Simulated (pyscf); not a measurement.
Structures and frequencies: ωB97X-D3(BJ)/def2-SVP in PySCF.

Problem. O=Ga–OH + ethylene (H₂C=CH₂) → cyclic C₂H₅GaO₂ (SMILES [OH][Ga]1[CH2]C[O]1)
Surface: singlet. Broken: none. Formed: C–O, C–Ga. Give ΔE‡ and ΔE from B3LYP-D3(BJ)/def2-TZVP, relative to the separated reactants.

Solution. ΔE‡ = 2.3 kcal/mol, ΔE = -37.6 kcal/mol. ωB97M-D3(BJ)/def2-TZVP gives 2.4 kcal/mol and -42.4 kcal/mol. Zero-point energy shifts the barrier by +1.2 kcal/mol. It is a cycloaddition, with an imaginary mode of 336i cm⁻¹. On the reactant side the descent ends in a bound adduct (not fully relaxed), 9.7 kcal/mol under the separated species and 9.5 kcal/mol under the saddle at ωB97X-D3(BJ)/def2-TZVP. At ωB97X-D3(BJ)/def2-TZVP the barrier from the zero used here is -0.1 kcal/mol. cyclic C₂H₅GaO₂ (SMILES [OH][Ga]1[CH2]C[O]1) is a four-membered Ga–C–C–O ring with a covalent Ga–C bond. cyclic C₂H₅GaO₂ (SMILES [OH][Ga]1[CH2]C[O]1) lies 11.6 kcal/mol over its isomer H₂C=CH–Ga(OH)–OH (electronic energy, ωB97M-D3(BJ)/def2-TZVP). One saddle was located; it need not be the lowest between these sides. Elements up to Kr have no core potential and no relativistic terms here.
